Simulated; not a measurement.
The same path of C2H2FS (6 atoms, charge 0, multiplicity 2) was run 3 times with different band settings. Lost on the way: S4–H6. Made: C3–H6.

Computed with an electronic-structure code, UKS PBE0-D4/6-31G*.

Relaxed end points:

```xyz
6
Properties=species:S:1:pos:R:3
F 1.432 0.065 -1.166
C 0.205 -0.428 -0.916
C -0.438 -0.256 0.220
S -0.039 0.304 1.767
H -0.199 -0.971 -1.766
H -0.961 1.287 1.862
```

```xyz
6
Properties=species:S:1:pos:R:3
F 1.393 -0.395 -0.953
C 0.123 -0.214 -0.661
C -0.304 0.198 0.569
S 0.713 0.531 1.873
H -0.540 -0.426 -1.496
H -1.385 0.305 0.669
```

Common settings: movable images 7; climbing image yes; spring 5.0 eV/Å²; start path through a guess of the saddle point; iteration limit 60; end points relaxed.

| run | optimiser | force threshold | largest step |
| --- | --- | --- | --- |
| 1 | quadratic models (default) | 0.05 eV/Å | default |
| 2 | lbfgs | 0.05 eV/Å | 0.02 Å |
| 3 | quadratic models (default) | 0.5 eV/Å | default |

Task: What does each run give, and how far can it be trusted?

Result: Run 1: converged after 8 iterations, highest image 1.399 eV above the first end. A vibrational analysis at the climbing image gives one clearly imaginary mode, 1737i cm⁻¹: a first-order saddle point.
Run 2: converged after 34 iterations, highest image 1.399 eV above the first end. Another band between the same ends (7 images) ends at a top of the same energy, where a vibrational analysis finds 1 clearly imaginary mode.
Run 3: converged after 5 iterations, highest image 1.407 eV above the first end. The threshold of 0.5 eV/Å is loose, so the images may lie well off the minimum-energy path. Neighbouring images differ by up to 1.2 eV, so the band resolves the path poorly. The order of the stationary point at the top wasn't checked.

Wall time of the runs: PBE0-D4/6-31G* relaxation (2 runs, 6 atoms), 19 s each; PBE0-D4/6-31G* vibrational analysis, 43 s; PBE0-D4/6-31G* path search (3 runs, 6 atoms), 96 s to 7.7 min each. They ran on 2 threads of Arm Neoverse V1. Launch command: `dft run input.yaml --threads 2 --pin off --max-ram 3072MiB --backend cpu --events-out ev --progress --plain --runs-dir out`. The times give a sense of scale, and aren't a controlled comparison. The hosts were shared, and the program was a development build.
